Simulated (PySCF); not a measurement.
## Checking a proposed structure

A compound C$_{3}$H$_{7}$F gives the data below (simulated from a calculation) and was assigned the structure `CC(C)F`.

13C{1H} NMR (computed): δ 90.5 (CH2), 28.3 (CH2), 10.3 (CH3).

1H NMR (400 MHz, computed): δ 4.32 (m, 2H), 1.76 (m, 2H), 0.84 (t, 3H).

PySCF 2.14.0 with density-fitted response routines calculation with B97-2/pcSseg-2 with gauge-including orbitals and PBE0-D3(BJ)/def2-TZVP geometry; non-relativistic, one conformer, averaged over atoms made equivalent by symmetry, fast rotation or ring inversion, no solvent model.

Chemical shifts δ = σref − σ; TMS for 1H, 13C, all at this level.

(1) Compare with the shifts computed for the proposed structure, pairing carbons in order of shift.

(2) Which isomer fits?

## Answers

(1) Atoms are numbered as in `[CH3:1][CH:2]([CH3:3])[F:4]` (H(Xn): hydrogen on atom n).

```
atom  computed for proposal  given list  difference
  C2                   92.1        90.5        +1.6
  C1                   25.0        28.3        -3.3
  C3                   25.0        10.3       +14.7
```

The rms difference is 8.7 ppm and the largest +14.7 ppm at C3 (methyl carbon). The proposal also would give 2 carbon signals, not 3. The carbon types in order of shift don't match either: CH, CH3, CH3 for the proposal against CH2, CH2, CH3 in the data. The proposal doesn't fit.

(2) 1-Fluoropropane (SMILES CCCF).

Carbon types of the structure: 2 × CH2, 1 × CH3, which accounts for all hydrogens. δC 90.5: sp3 CH2 bonded to F; the inductive effect lowers its shielding. δC 10.3: methyl carbon; a saturated carbon with 1 carbon neighbour and no heteroatom attached. δH 4.32: hydrogen on an sp3 CH2 bonded to F; its carbon carries F, an electronegative neighbour. δH 0.84: hydrogen on a methyl carbon; far from electronegative atoms and π systems.

This is the structure that produced the data.

Splittings by 19F in the carbon and heteronuclear signals aren't shown, as no couplings were computed. Shifts are as computed. Against solution values, carbons near 30 ppm lie about +3 ppm off and those near 130 ppm about +7 ppm. Of 1211 compounds with measured shifts, 218 miss one by over three times the rms of a fit or turn the order of signals round; such compounds aren't used in these exercises. No couplings were computed; multiplicities are counted from neighbouring protons, with m where these are inequivalent, close in shift, in a saturated or five-membered ring or joined by F or P, and br s for small geminal =CH2 splittings.

Time and hardware: of two timed runs behind this (B97-2/pcSseg-2 NMR shielding; inputs of 11 atoms), the shorter took 12 s of wall time and the longer 21 s, on one thread of Arm Neoverse V1 or Intel Xeon 6975P-C. The hosts were shared, so the times are rough.
